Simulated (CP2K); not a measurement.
# A workflow on C4H7N (SMILES C=CC(=C)N), part 4 of 4

CP2K 2026.2. The steps go on from the part before.

### 5 Energy and forces at MNDOD (run 4)

mol.inp reads:

```
&GLOBAL
   PROJECT_NAME mol
   RUN_TYPE ENERGY_FORCE
   PRINT_LEVEL MEDIUM
&END GLOBAL

&FORCE_EVAL
   METHOD QS
   &DFT
      &QS
         METHOD MNDOD
         EPS_DEFAULT 1.0E-10
         &SE
            &COULOMB
               CUTOFF [angstrom] 50
               RC_RANGE [angstrom] 0
            &END COULOMB
            &EXCHANGE
               CUTOFF [angstrom] 50
               RC_RANGE [angstrom] 0
            &END EXCHANGE
         &END SE
      &END QS
      &POISSON
         PERIODIC NONE
         POISSON_SOLVER ANALYTIC
      &END POISSON
      &SCF
         SCF_GUESS ATOMIC
         EPS_SCF 1.0E-06
         MAX_SCF 80
         &DIAGONALIZATION
            ALGORITHM STANDARD
         &END DIAGONALIZATION
         &MIXING
            METHOD DIRECT_P_MIXING
            ALPHA 0.4
         &END MIXING
      &END SCF
      &PRINT
         &MOMENTS
            PERIODIC F
            REFERENCE COM
            MAX_MOMENT 1
         &END MOMENTS
         &MO ON
            ENERGIES T
            OCCUPATION_NUMBERS T
            NDIGITS 6
            &EACH
               QS_SCF 0
            &END EACH
            ADD_LAST NUMERIC
         &END MO
         &HIRSHFELD OFF
         &END HIRSHFELD
      &END PRINT
   &END DFT
   &SUBSYS
      &CELL
         ABC 12.8 10.9 11.7
         PERIODIC NONE
      &END CELL
      &COORD
         SCALED T
         C    0.36916629   0.49552335   0.60692038
         C    0.46197145   0.54338693   0.57678688
         C    0.54331676   0.48221619   0.50689944
         C    0.62611074   0.41253647   0.56004329
         N    0.53983207   0.49580858   0.39329184
         H    0.31390074   0.54625326   0.65991534
         H    0.34213535   0.40465830   0.58147910
         H    0.48497512   0.63519592   0.60588628
         H    0.63069410   0.40539161   0.65259637
         H    0.68609926   0.36480408   0.51158500
         H    0.48332293   0.54475959   0.35435491
         H    0.59337590   0.45949106   0.34008466
      &END COORD
   &END SUBSYS
   &PRINT
      &FORCES ON
      &END FORCES
   &END PRINT
&END FORCE_EVAL
```

Started as:

```bash
OMP_NUM_THREADS=1 cp2k.psmp -i mol.inp -o mol.out
```

What it wrote, cut to the lines that bear on the results:

```text
CP2K| version string:                                       CP2K version 2026.2
[...]
 GLOBAL| Method name                                                        CP2K
[...]
 GLOBAL| Run type                                                   ENERGY_FORCE
[...]
                             - Atoms:                                         12
[...]
                             - Spherical basis functions:                     27
[...]
 Number of electrons:                                                         28
[...]
  *** SCF run converged in    16 steps ***
  Core-core repulsion energy [eV]:                           2037.06615486362307
  Core Hamiltonian energy [eV]:                             -1266.28347028515350
  Two-electron integral energy [eV]:                        -3174.44776514692967
  Electronic energy [eV]:                                   -2853.50735285861856
  Total energy [eV]:                                         -816.44119799499526
  Atomic reference energy [eV]:                               818.27015979667442
  Heat of formation [kcal/mol]:                                42.17686445200363
[...]
 ENERGY| Total FORCE_EVAL ( QS ) energy [hartree]            -30.003663257217625
[...]
```

Run time: 1.1 s. Hardware: 1 thread of AMD EPYC 7R43 (Zen 3), shared host; peak memory 0.18 GiB.

### 6 Summary of results

This closing draws on all 4 parts.

| quantity | value |
| --- | --- |
| run 1, MNDOD: total energy at the end | -30.02309 Eh |
| run 1, MNDOD: dipole moment | 1.24 D |
| run 1, MNDOD: heat of formation | 30.0 kcal/mol |
| doublet cation, run 2: total energy | -29.70774 Eh |
| doublet cation, run 2: HOMO energy (highest over α and β) | -15.15 eV |
| doublet cation, run 2: heat of formation at this unrelaxed shape | 227.9 kcal/mol |
| doublet cation, run 2: largest force on an atom | 6.328 eV/Å |
| doublet cation, run 3: total energy at the end | -29.73778 Eh |
| doublet cation, run 3: heat of formation | 209.0 kcal/mol |
| run 4, MNDOD: total energy | -30.00366 Eh |
| run 4, MNDOD: dipole moment | 1.85 D |
| run 4, MNDOD: HOMO energy | -7.86 eV |
| run 4, MNDOD: heat of formation at this unrelaxed shape | 42.2 kcal/mol |
| run 4, MNDOD: largest force on an atom | 6.604 eV/Å |
| adiabatic ionisation energy (to the doublet cation, no zero-point term) | 7.764 eV |

In words: The adiabatic ionisation energy (to the doublet cation, no zero-point term) is 7.76 eV (179 kcal/mol). The optimisation (run 1, MNDOD) took 88 steps. The optimisation (doublet cation, run 3) took 23 steps.
